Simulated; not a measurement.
Nudged elastic band run: H5MgNSi

input.yaml

```yaml
crystal:
  periodic: [false, false, false]
  atoms:
    - { symbol: "N", position_ang: [-0.698066, 0.041172, -0.426681] }
    - { symbol: Si, position_ang: [0.984408, 0.76485, 0.163308] }
    - { symbol: Mg, position_ang: [0.092828, -1.514366, 0.844557] }
    - { symbol: H, position_ang: [-0.765059, -0.091959, -1.439373] }
    - { symbol: H, position_ang: [-1.515477, 0.601314, -0.170672] }
    - { symbol: H, position_ang: [0.587948, 2.091176, 0.756426] }
    - { symbol: H, position_ang: [1.664723, 1.162615, -1.120229] }
    - { symbol: H, position_ang: [-0.351316, -3.054803, 1.392665] }
basis:
  gaussian: { orbitals: def2-SVP }
hamiltonian:
  xc: b3lyp
  dispersion: d4
neb:
  order_check: false
  images: 7
  f_tol: 0.03
  max_iterations: 39
  initial_path: idpp
  final_atoms:
    - { symbol: "N", position_ang: [-1.05374053, 0.70763995, -0.76660856] }
    - { symbol: Si, position_ang: [0.49697936, 0.4901087, 0.04908129] }
    - { symbol: Mg, position_ang: [0.48724305, -1.85676555, 1.14825963] }
    - { symbol: H, position_ang: [-1.2923261, 0.04706456, -1.5022007] }
    - { symbol: H, position_ang: [-1.29602595, 1.64569002, -1.08069269] }
    - { symbol: H, position_ang: [0.53372968, 1.56425383, 1.1005078] }
    - { symbol: H, position_ang: [1.7000521, 0.80207408, -0.81406038] }
    - { symbol: H, position_ang: [0.42407741, -3.40006658, 1.8657146] }
```

Launched with:

```bash
$ dft run input.yaml --threads 1 --pin off --max-ram 2048MiB --backend cpu --events-out ev --progress --plain --runs-dir out
```

Output, in part (warnings, iteration lines, the closing report on the highest movable image, with atoms numbered from 0):

```
NEB end point (image 0): max|allowed force component| = 8.953e-3 eV/Å (the criterion of neb.relax_end_points is 1.000e-2)
NEB end point (image 8): max|allowed force component| = 7.651e-3 eV/Å (the criterion of neb.relax_end_points is 1.000e-2)
NEB iter   1: max|band force component| = 6.861e-1 eV/Å  barrier→ = 0.2663 eV  barrier← = 0.1377 eV  Δτ_max = 0.1419 Å  (225 SCF iters)
NEB iter   2: max|band force component| = 5.172e-1 eV/Å  barrier→ = 0.2190 eV  barrier← = 0.0905 eV  Δτ_max = 0.1178 Å  (195 SCF iters)
NEB iter   3: max|band force component| = 1.854e-1 eV/Å  barrier→ = 0.1974 eV  barrier← = 0.0688 eV  CI = image 4  Δτ_max = 0.1253 Å  (194 SCF iters)
NEB iter   4: max|band force component| = 2.106e-1 eV/Å  barrier→ = 0.1920 eV  barrier← = 0.0635 eV  CI = image 4  Δτ_max = 0.0554 Å  (197 SCF iters)
NEB iter   5: max|band force component| = 4.492e-2 eV/Å  barrier→ = 0.1911 eV  barrier← = 0.0626 eV  CI = image 4  Δτ_max = 0.0290 Å  (196 SCF iters)
NEB iter   6: max|band force component| = 3.815e-2 eV/Å  barrier→ = 0.1904 eV  barrier← = 0.0619 eV  CI = image 4  Δτ_max = 0.0132 Å  (192 SCF iters)
NEB iter   7: max|band force component| = 2.475e-2 eV/Å  barrier→ = 0.1903 eV  barrier← = 0.0618 eV  CI = image 4  Δτ_max = 0.0000 Å  (348 SCF iters)
Total energy: -14889.11719239 eV, -547.1649646143 hartree
Atom 0 at    -0.926872     0.317640    -0.538173 Å, force     0.013072    -0.024306    -0.002008 eV/Å
Atom 1 at     0.757456     0.654324     0.021576 Å, force    -0.011614     0.024672    -0.003565 eV/Å
Atom 2 at     0.502890    -1.674298     0.970906 Å, force    -0.001957     0.000281    -0.000094 eV/Å
Atom 3 at    -1.004733    -0.191723    -1.418856 Å, force    -0.010197     0.005256    -0.001009 eV/Å
Atom 4 at    -1.600507     1.083573    -0.564925 Å, force     0.006318     0.006984    -0.000534 eV/Å
Atom 5 at     0.568297     1.753614     1.028528 Å, force     0.000465    -0.003129     0.009497 eV/Å
Atom 6 at     1.629623     1.272725    -1.040694 Å, force     0.002324    -0.009711    -0.002563 eV/Å
Atom 7 at     0.073835    -3.215857     1.541640 Å, force     0.001589    -0.000046     0.000277 eV/Å
Dipole moment:    -0.087006     0.126206    -0.211032 e Å
```

It converged. A vibrational analysis at the climbing image gives one clearly imaginary mode, 126i cm⁻¹: a first-order saddle point. The orbitals stay closed-shell, which can raise the energy where a bond breaks towards radicals; this wasn't checked here.

Final band (atoms are numbered from 1 in the order of the input):

```json
{"image": "0", "path coordinate (Å)": "0.00", "energy (eV)": "0.000", "N1–Mg3 (Å)": "2.16", "dihedral H4–N1–Si2–H6 (°)": "116"}
{"image": "1", "path coordinate (Å)": "0.32", "energy (eV)": "0.009", "N1–Mg3 (Å)": "2.19", "dihedral H4–N1–Si2–H6 (°)": "134"}
{"image": "2", "path coordinate (Å)": "0.64", "energy (eV)": "0.078", "N1–Mg3 (Å)": "2.36", "dihedral H4–N1–Si2–H6 (°)": "146"}
{"image": "3", "path coordinate (Å)": "0.96", "energy (eV)": "0.164", "N1–Mg3 (Å)": "2.62", "dihedral H4–N1–Si2–H6 (°)": "154"}
{"image": "4", "path coordinate (Å)": "1.28", "energy (eV)": "0.190", "N1–Mg3 (Å)": "2.88", "dihedral H4–N1–Si2–H6 (°)": "162"}
{"image": "5", "path coordinate (Å)": "1.60", "energy (eV)": "0.177", "N1–Mg3 (Å)": "3.10", "dihedral H4–N1–Si2–H6 (°)": "168"}
{"image": "6", "path coordinate (Å)": "1.93", "energy (eV)": "0.154", "N1–Mg3 (Å)": "3.27", "dihedral H4–N1–Si2–H6 (°)": "173"}
{"image": "7", "path coordinate (Å)": "2.26", "energy (eV)": "0.136", "N1–Mg3 (Å)": "3.42", "dihedral H4–N1–Si2–H6 (°)": "178"}
{"image": "8", "path coordinate (Å)": "2.58", "energy (eV)": "0.129", "N1–Mg3 (Å)": "3.55", "dihedral H4–N1–Si2–H6 (°)": "-178"}
```

The run took 6.5 min on 1 thread of Intel(R) Xeon(R) Processor @ 2.50GHz (Skylake/Cascade Lake), on a shared host, peak memory 0.17 GiB.
